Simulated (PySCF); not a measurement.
Acetic acid, SMILES O=C(C)O (C2H4O2) (CAM-B3LYP/def2-SVP optimised geometry):

```
8

C      0.061     0.301     0.000
C     -0.446    -0.387    -1.234
O     -0.004     0.208    -2.355
O     -1.161    -1.351    -1.259
H     -0.318    -0.213     0.889
H      1.161     0.301     0.000
H     -0.264     1.351     0.000
H     -0.374    -0.293    -3.099
```

Method: CAM-B3LYP/def2-TZVP in PySCF.

**Question.** What are the frontier orbital energies and the dipole moment?

**Answer.** HOMO-2 -12.70 eV, HOMO-1 -10.85 eV, HOMO -9.64 eV, LUMO 1.46 eV, LUMO+1 1.76 eV; dipole moment 1.76 D.

On the same geometry PBE/def2-TZVP (PySCF) gives HOMO-2 -9.51 eV, HOMO-1 -7.80 eV, HOMO -6.42 eV, LUMO -0.90 eV, LUMO+1 0.19 eV; dipole moment 1.68 D.

Meta-Löwdin charges at CAM-B3LYP/def2-TZVP: C1 -0.38, C2 0.55, O3 -0.48, O4 -0.47, H5 0.14, H6 0.14, H7 0.14, H8 0.36.
